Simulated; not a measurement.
Two isomers of C5H8: A = `CC1(C)C=C1`, B = `C=CCC=C`.

Isolated molecules relaxed with PBE0-D4/def2-TZVP; ΔE leaves out vibrations. CCSD(T)/CBS is the MP2 limit (def2-TZVPP, def2-QZVPP) plus CCSD(T) − MP2 in def2-TZVPP, frozen cores. DFT in def2-TZVPP. B3LYP here is the variant with VWN-RPA as its local correlation; programs differ in this. One conformer a species, not always the lowest.

(1) Which is lower in electronic energy at CCSD(T)/CBS, and by how much? (Estimate.)

(2) Give E(B) − E(A) in kcal/mol with B3LYP, CCSD(T)/def2-SVP, B2PLYP, ωB97M-V, r2SCAN-D4, PBE-D4, MP2/def2-TZVPP. (An estimate is asked.)

(3) Does the order hold for the free energy at 298.15 K (harmonic terms from PBE0-D4)? (An estimate is asked.)

Largest T1 diagnostic: 0.011.

Answers

(1) The program gave: B, by 28.3 kcal/mol.

(2) The program gave: B3LYP -30.8, CCSD(T)/def2-SVP -25.8, B2PLYP -29.3, ωB97M-V -26.7, r2SCAN-D4 -26.3, PBE-D4 -25.2, MP2/def2-TZVPP -24.8. None reverses the order clearly.

(3) The program gave: Yes: G(B) − G(A) = -27.8 kcal/mol, for one conformer each.

From BLYP to BHLYP (50 % exact exchange), in def2-TZVPP and without D4, E(B) − E(A) moves by +0.8 kcal/mol. In def2-TZVPP, CCSD(T) changes the Hartree–Fock value by +6.0 kcal/mol (the triples alone add +0.4 kcal/mol) and MP2 changes it by +9.7 kcal/mol.

Wall-clock times of runs on species here (13 atoms): PBE-D4/def2-TZVPP single point (2 runs), 1.9 to 2.3 s each; PBE0-D4/def2-TZVP vibrational analysis (2 runs), 1.7 to 2.6 min each. They ran on 4 threads of AMD EPYC 7R43 or Intel Xeon Platinum 8581C. The hosts were shared, so the times are rough. The program was a development build.
